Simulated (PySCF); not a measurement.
Gas-phase reaction: (CH₃)₂SiF₂ + 2 C₃H₈ → SiH₂F₂ + 4 C₂H₅

Method: PySCF energies plus ideal-gas RRHO corrections (1 bar). † marks an energy on the PBE0/def2-TZVP geometry and frequencies; other levels use their own. MP2 freezes the core. 6-31G* has spherical d functions here. Open shells (unrestricted): C₂H₅ (multiplicity 2); the rest are closed-shell singlets. B3LYP is the form with VWN-RPA correlation. MP2 isn't extrapolated to the basis-set limit.

HF/6-31G* gives ΔH°(298 K) = 589 kJ.

Question: What do PBE0/def2-QZVP†, B3LYP/6-31G*, MP2/def2-TZVPP† give?

Answer: PBE0/def2-QZVP†: 805 kJ; B3LYP/6-31G*: 806 kJ; MP2/def2-TZVPP†: 876 kJ. For scale, ΔH°(298 K) is 589 kJ at this level, 849 kJ at ωB97M-V/def2-TZVP†, and runs from 570 to 961 kJ over the 19 levels computed († marks an energy on the PBE0/def2-TZVP geometry).
